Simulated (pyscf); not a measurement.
Elementary routes open to H₃C–Zn–Cl + HCl in the gas phase (singlet surface):
A. CH₄ + Cl–Zn–Cl (C–Zn, Cl–H broken; C–H, Cl–Zn formed)
B. H₃C–ZnH + Cl–Cl (Cl–Zn, Cl–H broken; H–Zn, Cl–Cl formed)

Single points on ωB97X-D3(BJ)/def2-SVP structures (PySCF, gas phase).

Question: Rank the routes by free-energy barrier at 600 K, lowest first, for ωB97M-D3(BJ)/def2-TZVP energies (ideal gas, 1 atm, RRHO with modes under 100 cm⁻¹ raised to 100, one conformer, R ln 2 for chiral ones without a mode under 150 cm⁻¹).

Answer: A (30.4 kcal/mol), B (96.4 kcal/mol)

Route A is the fastest of these, ahead of the next by 66.0 kcal/mol. The most stable products are those of A (ΔG = -28.0 kcal/mol), so kinetics and thermodynamics agree. At 1200 K A is still the fastest. B: On the reactant side the descent ends in a complex, 4.3 kcal/mol under the separated species and 84.6 kcal/mol under the saddle at ωB97X-D3(BJ)/def2-TZVP. Lower than both lies the saddle of a chlorine exchange between H₃C–Zn–Cl and HCl, which gives back the same species and so isn't ranked. Only these routes are compared; each barrier is that of the saddle found, and lower ones may exist. Elements up to Kr have no core potential and no relativistic terms here.
